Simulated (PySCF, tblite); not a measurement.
# C₂H₅N: changes of charge, electronic excitations, EPR parameters

Aim: compute the changes of charge, electronic excitations, EPR parameters of C₂H₅N (`C1CN1`).

Programs: tblite 0.8.0 and PySCF 2.14.0, with routines of our own; each step states its level. All values are computed. Atoms count from 0.

## (1) The starting structure

8 atoms, charge 0, multiplicity 1; geometry from: start built from the parent or by distance geometry.

## (2) Relaxing the molecule with GFN2-xTB

Job settings and geometry (Å):

```
{"job": {"kind": "relax", "xc": "GFN2-xTB", "basis": "xTB"}, "charge": 0, "multiplicity": 1}
C      0.822100    -0.067300     0.022900
C     -0.654000    -0.425800    -0.023600
N     -0.142800     0.816200    -0.562200
H      1.252300     0.162900     0.987900
H      1.457900    -0.600100    -0.658300
H     -1.067700    -1.114400    -0.778300
H     -1.126700    -0.403400     0.978900
H     -0.523100     1.650700    -0.016400
```

Command:

```bash
OMP_NUM_THREADS=1 python redox_run.py task.json out
```

The driver reads the jobs from task.json and runs them one after another.

The program printed:

```text
step      E/eV     max force
  0    -263.95368    1.848
  1    -264.05379    0.717
  2    -264.08583    0.542
  3    -264.10954    0.471
  4    -264.12277    0.452
  5    -264.13773    0.375
  6    -264.14487    0.279
  7    -264.14747    0.104
  8    -264.14844    0.097
  9    -264.14908    0.063
 10    -264.14935    0.057
 11    -264.14951    0.039
 12    -264.14968    0.044
 13    -264.14988    0.041
 14    -264.15005    0.042
 15    -264.15013    0.027
 16    -264.15017    0.017
 17    -264.15019    0.013
 18    -264.15021    0.010
 19    -264.15021    0.005
```

Step by step:

| step | energy from step 0 (eV) | largest force (eV/Å) |
| --- | --- | --- |
| 0 | 0.0000 | 1.8482 |
| 1 | -0.1001 | 0.7166 |
| 2 | -0.1321 | 0.5423 |
| 3 | -0.1559 | 0.4713 |
| 4 | -0.1691 | 0.4523 |
| 5 | -0.1840 | 0.3747 |
| 6 | -0.1912 | 0.2792 |
| 7 | -0.1938 | 0.1043 |
| 8 | -0.1948 | 0.0972 |
| 9 | -0.1954 | 0.0633 |
| 10 | -0.1957 | 0.0572 |
| 11 | -0.1958 | 0.0391 |
| 12 | -0.1960 | 0.0437 |
| 13 | -0.1962 | 0.0409 |
| 14 | -0.1964 | 0.0417 |
| 15 | -0.1964 | 0.0270 |
| 16 | -0.1965 | 0.0170 |
| 17 | -0.1965 | 0.0135 |
| 18 | -0.1965 | 0.0104 |
| 19 | -0.1965 | 0.0054 |

Distances of close pairs at the start and the end, largest changes first:

```
 bond  before (Å)  after (Å)  change (Å)
N2–H7       1.067      1.015      -0.052
C0–C1       1.520      1.477      -0.042
C1–H6       1.109      1.084      -0.024
C1–H5       1.102      1.081      -0.021
C0–N2       1.433      1.444      +0.011
C0–H4       1.073      1.081      +0.008
C1–N2       1.447      1.444      -0.003
C0–H3       1.081      1.084      +0.003
```

The end geometry stands in the next job.

## (3) Infrared spectrum with GFN2-xTB

Job settings and geometry (Å):

```
{"job": {"kind": "ir", "xc": "GFN2-xTB", "basis": "xTB"}, "charge": 0, "multiplicity": 1}
C      0.781190    -0.075732     0.021613
C     -0.654091    -0.425066     0.001381
N     -0.188753     0.818644    -0.564883
H      1.244816     0.178498     0.968425
H      1.446070    -0.548274    -0.688330
H     -1.008013    -1.145890    -0.722665
H     -1.207557    -0.419016     0.933805
H     -0.395547     1.635659     0.001524
```

The program printed:

```text
mode    cm-1     km/mol
  1     786.6     12.66
  2     899.8     10.68
  3     947.1     60.37
  4     980.9      0.21
  5    1010.6      2.96
  6    1075.5      0.08
  7    1082.1      0.12
  8    1114.1      2.46
  9    1220.0     10.03
 10    1223.6     32.69
 11    1330.6      6.96
 12    1445.7      1.59
 13    1489.9      8.45
 14    3023.3     27.09
 15    3030.9     65.43
 16    3069.6     23.21
 17    3076.6     45.23
 18    3361.1     16.62
ZPE 180.446  H(298)-E 191.376  G(298)-E 117.050 kJ/mol  S 249.29 J/(mol K)
```

The strongest bands and the atoms that carry them (share of the mass-weighted mode):

| cm⁻¹ | km/mol | atoms |
| --- | --- | --- |
| 787 | 12.7 | H6 22 %, H3 22 %, H5 22 %, H4 22 % |
| 947 | 60.4 | H7 32 %, N2 16 %, H6 10 %, H4 10 % |
| 1224 | 32.7 | H7 34 %, N2 19 % |
| 3023 | 27.1 | H3 52 %, H6 39 % |
| 3031 | 65.4 | H6 52 %, H3 39 % |
| 3070 | 23.2 | H4 54 %, H5 38 % |
| 3077 | 45.2 | H5 53 %, H4 36 % |
| 3361 | 16.6 | H7 93 % |

## (4) Geometry optimisation at PBE0-D3(BJ)/def2-SVP

Settings changed since step 3:

```diff
@@ -1,2 +1,2 @@
-{"job": {"kind": "ir", "xc": "GFN2-xTB", "basis": "xTB"}, "charge": 0, "multiplicity": 1}
+{"job": {"xc": "PBE0", "basis": "def2-SVP", "d3": "d3bj", "grid": 1, "kind": "geom"}, "charge": 0, "multiplicity": 1}
 C      0.781190    -0.075732     0.021613
```

The program printed:

```text
step   0  E = -133.66639751  max force = 0.009220
step   1  E = -133.66734428  max force = 0.002335
step   2  E = -133.66735682  max force = 0.000127
optimisation converged
```

Run time: 3.3 s. Hardware: 1 thread of Arm Neoverse V1, shared host.

Along the way:

| step | energy from step 0 (eV) | largest force component (eV/Å) |
| --- | --- | --- |
| 0 | 0.0000 | 0.4741 |
| 1 | -0.0258 | 0.1201 |
| 2 | -0.0261 | 0.0065 |

Distances of close pairs at the start and the end, largest changes first:

```csv
bond,before (Å),after (Å),change (Å)
C1–H5,1.081,1.096,+0.014
C0–H4,1.081,1.096,+0.014
C1–H6,1.084,1.096,+0.012
C0–H3,1.084,1.096,+0.012
C1–N2,1.444,1.452,+0.008
C0–N2,1.444,1.452,+0.008
N2–H7,1.015,1.018,+0.003
C0–C1,1.477,1.479,+0.002
```

The end geometry stands in the next job.

```csv
at the end point,value
point group (found at 0.08 Å tolerance),Cs
"rotational constants (GHz, main isotopes)","23.369, 21.233, 13.629"
dipole moment (D),1.69
```

## (5) Harmonic vibrations (C₂H₅N): PBE0-D3(BJ)/def2-SVP

Job settings and geometry (Å):

```
{"job": {"xc": "PBE0", "basis": "def2-SVP", "d3": "d3bj", "grid": 2, "kind": "hessian"}, "charge": 0, "multiplicity": 1}
C      0.781602    -0.069563     0.006965
C     -0.654411    -0.423059    -0.011796
N     -0.194223     0.832135    -0.578283
H      1.233259     0.182325     0.973804
H      1.473019    -0.540032    -0.700967
H     -1.030982    -1.156288    -0.733674
H     -1.195032    -0.415245     0.942078
H     -0.393262     1.606510     0.052454
```

The program printed:

```text
coarse grid: 6336 points
cycle   1  E = -133.6349308272  dE =  3.085e-01  |g| = 2.562e-01  |ddm| = 2.717e+00
cycle   2  E = -133.6340681224  dE =  8.627e-04  |g| = 2.791e-01  |ddm| = 6.335e-01
cycle   3  E = -133.6517428731  dE = -1.767e-02  |g| = 4.747e-02  |ddm| = 3.218e-01
cycle   4  E = -133.6521653147  dE = -4.224e-04  |g| = 1.463e-02  |ddm| = 4.335e-02
cycle   5  E = -133.6522124997  dE = -4.718e-05  |g| = 3.767e-03  |ddm| = 1.464e-02
cycle   6  E = -133.6522157797  dE = -3.280e-06  |g| = 3.828e-04  |ddm| = 3.326e-03
final grid: 60272 points
cycle   7  E = -133.6673751471  dE = -1.272e-05  |g| = 6.065e-03  |ddm| = 1.608e-02
cycle   8  E = -133.6673722176  dE =  2.929e-06  |g| = 7.100e-03  |ddm| = 1.273e-02
cycle   9  E = -133.6673844624  dE = -1.224e-05  |g| = 5.138e-04  |ddm| = 6.931e-03
cycle  10  E = -133.6673845168  dE = -5.437e-08  |g| = 1.512e-04  |ddm| = 4.947e-04
cycle  11  E = -133.6673845216  dE = -4.874e-09  |g| = 1.305e-05  |ddm| = 1.357e-04
cycle  12  E = -133.6673845217  dE = -3.962e-11  |g| = 2.553e-06  |ddm| = 1.824e-05
converged SCF energy = -133.6673845217

mode    cm-1
  1     770.3
  2     910.6
  3     922.3
  4     944.5
  5     986.0
  6    1105.3
  7    1124.7
  8    1137.7
  9    1250.4
 10    1266.2
 11    1310.6
 12    1471.7
 13    1523.5
 14    3116.3
 15    3123.6
 16    3209.4
 17    3218.7
 18    3564.0
ZPE 185.157  H(298)-E 196.094  G(298)-E 121.722 kJ/mol  S 249.45 J/(mol K)
```

Run time: 27 s. Hardware: 1 thread of Arm Neoverse V1, shared host; peak memory 0.98 GiB.

Zero-point energy 185.16 kJ/mol (xTB gave 180.45).

## (6) Single point (C₂H₅N): wB97X-D3(BJ)/ma-def2-TZVP

Geometry: PBE0-D3(BJ)/def2-SVP.

Settings changed since step 5:

```diff
@@ -1,2 +1,2 @@
-{"job": {"xc": "PBE0", "basis": "def2-SVP", "d3": "d3bj", "grid": 2, "kind": "hessian"}, "charge": 0, "multiplicity": 1}
+{"job": {"kind": "sp", "xc": "wB97X", "basis": "ma-def2-TZVP", "d3": "d3bj", "grid": 2}, "charge": 0, "multiplicity": 1}
 C      0.781602    -0.069563     0.006965
```

The program printed:

```text
coarse grid: 6336 points
cycle   1  E = -134.0279038032  dE =  4.453e-01  |g| = 2.707e-01  |ddm| = 1.855e+00
cycle   2  E = -134.0393186300  dE = -1.141e-02  |g| = 1.965e-01  |ddm| = 3.335e-01
cycle   3  E = -134.0463158532  dE = -6.997e-03  |g| = 4.657e-02  |ddm| = 1.232e-01
cycle   4  E = -134.0467622266  dE = -4.464e-04  |g| = 7.909e-03  |ddm| = 3.502e-02
cycle   5  E = -134.0467838249  dE = -2.160e-05  |g| = 1.824e-03  |ddm| = 1.159e-02
cycle   6  E = -134.0467853204  dE = -1.495e-06  |g| = 6.279e-04  |ddm| = 3.172e-03
final grid: 60272 points
cycle   7  E = -134.0359281280  dE = -2.738e-05  |g| = 1.939e-03  |ddm| = 2.772e-02
cycle   8  E = -134.0359287947  dE = -6.667e-07  |g| = 1.221e-03  |ddm| = 2.605e-03
cycle   9  E = -134.0359291158  dE = -3.211e-07  |g| = 2.027e-04  |ddm| = 8.422e-04
cycle  10  E = -134.0359291334  dE = -1.755e-08  |g| = 7.939e-05  |ddm| = 3.066e-04
cycle  11  E = -134.0359291353  dE = -1.870e-09  |g| = 3.113e-05  |ddm| = 7.929e-05
converged SCF energy = -134.0359291353
```

It took 2.4 s on 1 thread of Arm Neoverse V1, shared host; peak memory 0.54 GiB.

## (7) Single point (C2H5N+ (doublet)): wB97X-D3(BJ)/ma-def2-TZVP

Geometry: PBE0-D3(BJ)/def2-SVP, that of another charge or spin state.

Settings changed since step 6:

```diff
@@ -1,2 +1,2 @@
-{"job": {"kind": "sp", "xc": "wB97X", "basis": "ma-def2-TZVP", "d3": "d3bj", "grid": 2}, "charge": 0, "multiplicity": 1}
+{"job": {"kind": "sp", "xc": "wB97X", "basis": "ma-def2-TZVP", "d3": "d3bj", "grid": 2}, "charge": 1, "multiplicity": 2}
 C      0.781602    -0.069563     0.006965
```

The program printed:

```text
final grid: 60272 points
cycle   1  E = -133.6273165878  dE = -2.037e-02  |g| = 3.449e-01  |ddm| = 4.312e-01
cycle   2  E = -133.6263122931  dE =  1.004e-03  |g| = 3.409e-01  |ddm| = 3.178e-01
cycle   3  E = -133.6733404170  dE = -4.703e-02  |g| = 2.744e-02  |ddm| = 1.723e-01
cycle   4  E = -133.6737553110  dE = -4.149e-04  |g| = 8.975e-03  |ddm| = 1.969e-02
cycle   5  E = -133.6738519540  dE = -9.664e-05  |g| = 3.281e-03  |ddm| = 1.130e-02
cycle   6  E = -133.6738813610  dE = -2.941e-05  |g| = 1.361e-03  |ddm| = 7.031e-03
cycle   7  E = -133.6738878894  dE = -6.528e-06  |g| = 6.278e-04  |ddm| = 3.560e-03
cycle   8  E = -133.6738898236  dE = -1.934e-06  |g| = 3.468e-04  |ddm| = 1.917e-03
cycle   9  E = -133.6738906884  dE = -8.648e-07  |g| = 1.149e-04  |ddm| = 1.742e-03
cycle  10  E = -133.6738907790  dE = -9.058e-08  |g| = 2.751e-05  |ddm| = 6.456e-04
cycle  11  E = -133.6738907812  dE = -2.220e-09  |g| = 9.919e-06  |ddm| = 8.587e-05
converged SCF energy = -133.6738907812
```

Run time: 5.5 s. Hardware: 1 thread of Arm Neoverse V1, shared host; peak memory 0.55 GiB.

## (8) Optimising the geometry with GFN2-xTB

This step treats C₂H₅N+ (doublet), labelled `C1C[NH+]1` (the label fixes atoms and charge, not where charge and spin sit).

Job settings and geometry (Å):

```
{"job": {"kind": "relax", "xc": "GFN2-xTB", "basis": "xTB"}, "charge": 1, "multiplicity": 2}
C      0.797800    -0.075700     0.001700
C     -0.665100    -0.414400    -0.034800
N     -0.176800     0.824500    -0.575100
H      1.230800     0.196900     0.953200
H      1.469800    -0.543900    -0.689600
H     -1.042000    -1.158000    -0.742500
H     -1.194600    -0.409400     0.931100
H     -0.381800     1.615500     0.057500
```

The program printed:

```text
step      E/eV     max force
  0    -249.54756    3.812
  1    -249.74104    1.634
  2    -249.84991    1.163
  3    -249.90371    0.715
  4    -249.95572    0.573
  5    -249.97654    0.422
  6    -249.99919    0.410
  7    -250.01774    0.431
  8    -250.03417    0.294
  9    -250.03950    0.170
 10    -250.04092    0.081
 11    -250.04152    0.067
 12    -250.04214    0.066
 13    -250.04273    0.073
 14    -250.04309    0.041
 15    -250.04321    0.021
 16    -250.04325    0.018
 17    -250.04329    0.022
 18    -250.04335    0.023
 19    -250.04340    0.019
 20    -250.04343    0.019
 21    -250.04346    0.017
 22    -250.04349    0.018
 23    -250.04353    0.025
 24    -250.04357    0.024
 25    -250.04359    0.016
 26    -250.04360    0.008
```

The steps of the relaxation:

| step | energy from step 0 (eV) | largest force (eV/Å) |
| --- | --- | --- |
| 0 | 0.0000 | 3.8121 |
| 1 | -0.1935 | 1.6336 |
| 2 | -0.3023 | 1.1630 |
| 3 | -0.3561 | 0.7146 |
| 4 | -0.4082 | 0.5732 |
| 5 | -0.4290 | 0.4223 |
| 6 | -0.4516 | 0.4104 |
| 7 | -0.4702 | 0.4313 |
| 8 | -0.4866 | 0.2939 |
| 9 | -0.4919 | 0.1697 |
| 10 | -0.4934 | 0.0814 |
| 11 | -0.4940 | 0.0666 |
| 12 | -0.4946 | 0.0661 |
| 13 | -0.4952 | 0.0731 |
| 14 | -0.4955 | 0.0410 |
| 15 | -0.4956 | 0.0206 |
| 16 | -0.4957 | 0.0180 |
| 17 | -0.4957 | 0.0223 |
| 18 | -0.4958 | 0.0229 |
| 19 | -0.4958 | 0.0192 |
| 20 | -0.4959 | 0.0187 |
| 21 | -0.4959 | 0.0171 |
| 22 | -0.4959 | 0.0184 |
| 23 | -0.4960 | 0.0253 |
| 24 | -0.4960 | 0.0236 |
| 25 | -0.4960 | 0.0157 |
| 26 | -0.4960 | 0.0084 |

Close pairs (by a distance rule), those that changed most:

```
 bond  before (Å)  after (Å)  change (Å)
C0–N2       1.447      1.384      -0.062
C1–N2       1.437      1.384      -0.053
C0–C1       1.502      1.526      +0.024
N2–H7       1.033      1.014      -0.019
C0–H4       1.072      1.090      +0.019
C1–H6       1.102      1.091      -0.011
C0–H3       1.080      1.091      +0.010
C1–H5       1.094      1.090      -0.003
```

The next job starts from the end point, and lists it.

## (9) Harmonic vibrations with GFN2-xTB

Job settings and geometry (Å):

```
{"job": {"kind": "ir", "xc": "GFN2-xTB", "basis": "xTB"}, "charge": 1, "multiplicity": 2}
C      0.808847    -0.076034     0.039330
C     -0.674677    -0.434901     0.016764
N     -0.183051     0.803015    -0.360382
H      1.385950     0.158606     0.934561
H      1.420382    -0.550991    -0.728401
H     -0.980097    -1.131090    -0.764956
H     -1.321418    -0.494729     0.892893
H     -0.417851     1.761732    -0.128358
```

The program printed:

```text
mode    cm-1     km/mol
  1     468.8    102.16
  2     733.7     59.29
  3     817.9    103.18
  4     911.9      3.31
  5     951.4     97.99
  6     984.4     44.29
  7    1007.3     38.51
  8    1037.6     15.04
  9    1062.0     42.16
 10    1146.3      9.73
 11    1325.8     25.23
 12    1335.8    140.66
 13    1460.5      0.53
 14    2954.3     59.06
 15    2969.2    101.92
 16    2969.7    111.22
 17    2983.5     12.33
 18    3348.7    128.51
ZPE 170.281  H(298)-E 182.034  G(298)-E 104.880 kJ/mol  S 258.77 J/(mol K)
```

The strongest bands and the atoms that carry them (share of the mass-weighted mode):

```
cm⁻¹  km/mol                               atoms
 469   102.2                             H7 59 %
 734    59.3  H7 22 %, H6 16 %, H3 16 %, N2 12 %
 818   103.2  H4 19 %, H5 19 %, H3 19 %, H6 19 %
 951    98.0  C0 18 %, C1 18 %, H3 15 %, H6 15 %
1336   140.7  H3 24 %, H6 24 %, H4 23 %, H5 23 %
2969   101.9           H5 41 %, H4 34 %, H3 15 %
2970   111.2                    H6 48 %, H3 37 %
3349   128.5                             H7 93 %
```

## (10) Optimising the geometry at PBE0-D3(BJ)/def2-SVP

This step treats C2H5N+ (doublet), labelled `C1C[NH+]1` (the label fixes atoms and charge, not where charge and spin sit).

Settings changed since step 9:

```diff
@@ -1,2 +1,2 @@
-{"job": {"kind": "ir", "xc": "GFN2-xTB", "basis": "xTB"}, "charge": 1, "multiplicity": 2}
+{"job": {"xc": "PBE0", "basis": "def2-SVP", "d3": "d3bj", "grid": 1, "kind": "geom"}, "charge": 1, "multiplicity": 2}
 C      0.808847    -0.076034     0.039330
```

The program printed:

```text
step   0  E = -133.33488862  max force = 0.012904
step   1  E = -133.33651465  max force = 0.003112
step   2  E = -133.33654873  max force = 0.000606
step   3  E = -133.33655358  max force = 0.000289
optimisation converged
```

Run time: 6.1 s. Hardware: 1 thread of Arm Neoverse V1, shared host.

Step by step:

```
step  energy from step 0 (eV)  largest force component (eV/Å)
   0                   0.0000                          0.6636
   1                  -0.0442                          0.1600
   2                  -0.0452                          0.0312
   3                  -0.0453                          0.0149
```

Close pairs (by a distance rule), those that changed most:

| bond | before (Å) | after (Å) | change (Å) |
| --- | --- | --- | --- |
| C1–N2 | 1.384 | 1.406 | +0.022 |
| C0–N2 | 1.384 | 1.406 | +0.022 |
| N2–H7 | 1.014 | 1.030 | +0.016 |
| C0–H4 | 1.090 | 1.101 | +0.010 |
| C1–H5 | 1.090 | 1.101 | +0.010 |
| C1–H6 | 1.091 | 1.098 | +0.008 |
| C0–H3 | 1.091 | 1.098 | +0.008 |
| C0–C1 | 1.526 | 1.528 | +0.002 |

The next job starts from the end point, and lists it.

| at the end point | value |
| --- | --- |
| point group (found at 0.08 Å tolerance) | Cs |
| rotational constants (GHz, main isotopes) | 24.713, 20.604, 13.417 |
| ⟨S²⟩ | 0.754 |

## (11) Harmonic vibrations (C2H5N+ (doublet), C1C[NH+]1): PBE0-D3(BJ)/def2-SVP

Job settings and geometry (Å):

```
{"job": {"xc": "PBE0", "basis": "def2-SVP", "d3": "d3bj", "grid": 2, "kind": "hessian"}, "charge": 1, "multiplicity": 2}
C      0.813729    -0.095051     0.046791
C     -0.671807    -0.452191     0.020881
N     -0.181990     0.807649    -0.365828
H      1.374501     0.180248     0.950068
H      1.405955    -0.571257    -0.749650
H     -0.956515    -1.139060    -0.790909
H     -1.325730    -0.468884     0.903081
H     -0.419180     1.775564    -0.107444
```

The program printed:

```text
coarse grid: 6336 points
cycle   1  E = -133.2969456036  dE =  6.752e-01  |g| = 2.015e-01  |ddm| = 1.909e+00
cycle   2  E = -133.2940208201  dE =  2.925e-03  |g| = 2.437e-01  |ddm| = 4.453e-01
cycle   3  E = -133.3207679329  dE = -2.675e-02  |g| = 4.369e-02  |ddm| = 1.955e-01
cycle   4  E = -133.3215212815  dE = -7.533e-04  |g| = 1.795e-02  |ddm| = 4.293e-02
cycle   5  E = -133.3217385824  dE = -2.173e-04  |g| = 5.905e-03  |ddm| = 2.124e-02
cycle   6  E = -133.3217698189  dE = -3.124e-05  |g| = 1.598e-03  |ddm| = 8.824e-03
cycle   7  E = -133.3217735613  dE = -3.742e-06  |g| = 4.712e-04  |ddm| = 3.673e-03
final grid: 60272 points
cycle   8  E = -133.3365365764  dE = -1.586e-05  |g| = 3.443e-03  |ddm| = 9.257e-03
cycle   9  E = -133.3365367425  dE = -1.661e-07  |g| = 3.500e-03  |ddm| = 5.832e-03
cycle  10  E = -133.3365428988  dE = -6.156e-06  |g| = 1.016e-04  |ddm| = 2.871e-03
cycle  11  E = -133.3365429084  dE = -9.576e-09  |g| = 4.079e-05  |ddm| = 1.451e-04
cycle  12  E = -133.3365429103  dE = -1.918e-09  |g| = 3.399e-05  |ddm| = 9.000e-05
cycle  13  E = -133.3365429109  dE = -6.085e-10  |g| = 6.949e-06  |ddm| = 2.959e-05
cycle  14  E = -133.3365429110  dE = -9.425e-11  |g| = 3.169e-06  |ddm| = 2.085e-05
converged SCF energy = -133.3365429110

mode    cm-1
  1     337.6
  2     753.1
  3     853.0
  4     876.8
  5     931.8
  6    1070.5
  7    1071.1
  8    1116.4
  9    1154.3
 10    1211.1
 11    1305.9
 12    1399.6
 13    1445.4
 14    3091.5
 15    3110.4
 16    3212.7
 17    3222.0
 18    3495.5
ZPE 177.399  H(298)-E 189.362  G(298)-E 111.698 kJ/mol  S 260.49 J/(mol K)
```

Run time: 54 s. Hardware: 1 thread of Arm Neoverse V1, shared host; peak memory 1.1 GiB.

Zero-point energy 177.40 kJ/mol (xTB gave 170.28).

## (12) Single point (C2H5N): wB97X-D3(BJ)/ma-def2-TZVP

Geometry: PBE0-D3(BJ)/def2-SVP, that of another charge or spin state.

Settings changed since step 11:

```diff
@@ -1,2 +1,2 @@
-{"job": {"xc": "PBE0", "basis": "def2-SVP", "d3": "d3bj", "grid": 2, "kind": "hessian"}, "charge": 1, "multiplicity": 2}
+{"job": {"kind": "sp", "xc": "wB97X", "basis": "ma-def2-TZVP", "d3": "d3bj", "grid": 2}, "charge": 0, "multiplicity": 1}
 C      0.813729    -0.095051     0.046791
```

The program printed:

```text
coarse grid: 6336 points
cycle   1  E = -134.0060943450  dE =  4.937e-01  |g| = 2.741e-01  |ddm| = 1.887e+00
cycle   2  E = -134.0158647644  dE = -9.770e-03  |g| = 2.181e-01  |ddm| = 4.347e-01
cycle   3  E = -134.0245135733  dE = -8.649e-03  |g| = 3.664e-02  |ddm| = 1.399e-01
cycle   4  E = -134.0248230045  dE = -3.094e-04  |g| = 6.900e-03  |ddm| = 3.546e-02
cycle   5  E = -134.0248409527  dE = -1.795e-05  |g| = 1.776e-03  |ddm| = 1.413e-02
cycle   6  E = -134.0248425985  dE = -1.646e-06  |g| = 6.622e-04  |ddm| = 4.114e-03
final grid: 60272 points
cycle   7  E = -134.0140774001  dE = -2.685e-05  |g| = 1.839e-03  |ddm| = 3.111e-02
cycle   8  E = -134.0140779965  dE = -5.965e-07  |g| = 1.282e-03  |ddm| = 2.990e-03
cycle   9  E = -134.0140783280  dE = -3.314e-07  |g| = 2.512e-04  |ddm| = 8.854e-04
cycle  10  E = -134.0140783499  dE = -2.190e-08  |g| = 1.131e-04  |ddm| = 3.792e-04
cycle  11  E = -134.0140783534  dE = -3.485e-09  |g| = 2.716e-05  |ddm| = 1.107e-04
converged SCF energy = -134.0140783534
```

Wall time 2.5 s (1 thread of Arm Neoverse V1, shared host); peak memory 0.54 GiB.

## (13) Single point (C2H5N+ (doublet), C1C[NH+]1): wB97X-D3(BJ)/ma-def2-TZVP

Geometry: PBE0-D3(BJ)/def2-SVP.

Settings changed since step 12:

```diff
@@ -1,2 +1,2 @@
-{"job": {"kind": "sp", "xc": "wB97X", "basis": "ma-def2-TZVP", "d3": "d3bj", "grid": 2}, "charge": 0, "multiplicity": 1}
+{"job": {"kind": "sp", "xc": "wB97X", "basis": "ma-def2-TZVP", "d3": "d3bj", "grid": 2}, "charge": 1, "multiplicity": 2}
 C      0.813729    -0.095051     0.046791
```

The program printed:

```text
final grid: 60272 points
cycle   1  E = -133.6475203904  dE = -2.120e-02  |g| = 3.462e-01  |ddm| = 4.408e-01
cycle   2  E = -133.6520139004  dE = -4.494e-03  |g| = 3.239e-01  |ddm| = 3.071e-01
cycle   3  E = -133.6936619654  dE = -4.165e-02  |g| = 2.038e-02  |ddm| = 1.613e-01
cycle   4  E = -133.6939378934  dE = -2.759e-04  |g| = 9.221e-03  |ddm| = 1.699e-02
cycle   5  E = -133.6940331988  dE = -9.531e-05  |g| = 3.003e-03  |ddm| = 1.115e-02
cycle   6  E = -133.6940575403  dE = -2.434e-05  |g| = 1.091e-03  |ddm| = 6.627e-03
cycle   7  E = -133.6940615179  dE = -3.978e-06  |g| = 4.926e-04  |ddm| = 2.592e-03
cycle   8  E = -133.6940626615  dE = -1.144e-06  |g| = 2.084e-04  |ddm| = 1.488e-03
cycle   9  E = -133.6940628883  dE = -2.268e-07  |g| = 6.300e-05  |ddm| = 7.986e-04
cycle  10  E = -133.6940629038  dE = -1.548e-08  |g| = 1.715e-05  |ddm| = 2.080e-04
cycle  11  E = -133.6940629046  dE = -7.967e-10  |g| = 5.166e-06  |ddm| = 5.018e-05
converged SCF energy = -133.6940629046
```

It took 6 s on 1 thread of Arm Neoverse V1, shared host; peak memory 0.55 GiB.

[end of part 1 of 3]
